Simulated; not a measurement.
Species: C$_{4}$H$_{6}$, charge 0, singlet. C4H6 (SMILES C1CCC=1).
B3LYP-D3(BJ)/def2-TZVP minimum from the program:
```xyz
10

C     -0.0017    -0.6657     0.8139
C     -0.0072     0.6693     0.8108
C      0.0071    -0.7863    -0.6967
C      0.0006     0.7832    -0.7003
H     -0.0030    -1.4081     1.6015
H     -0.0146     1.4154     1.5951
H     -0.8760    -1.2487    -1.1428
H      0.8987    -1.2414    -1.1331
H      0.8885     1.2436    -1.1388
H     -0.8862     1.2362    -1.1485
```

Hartree-Fock and CCSD(T) correlation energies in hartree. Radicals and triplets start from unrestricted determinants; spin-orbit coupling is neglected. Cores are frozen in correlated methods. No relativity.

| basis | X | E(HF) | E(corr, CCSD(T)) |
|---|---|---|---|
| cc-pVTZ | 3 | -154.95335 | -0.72405 |
| cc-pVQZ | 4 | -154.96310 | -0.75951 |
| cc-pV5Z | 5 | -154.96543 | withheld |

**Question.** Fit E(corr) = E∞ + A/X³ to X = 3 and 4, predict X = 5, and compare with the run.

**Answer.** A = (-0.72405 - (-0.75951))/(1/27 - 1/64) = 1.6561; E∞ = -0.75951 - A/64 = -0.78539; at X = 5, E∞ + A/125 = -0.77214. The run gave -0.77073, 1.41 mEh above the prediction. The same form on X = 4 and 5 gives E∞ = -0.78250, 2.88 mEh above the first estimate.
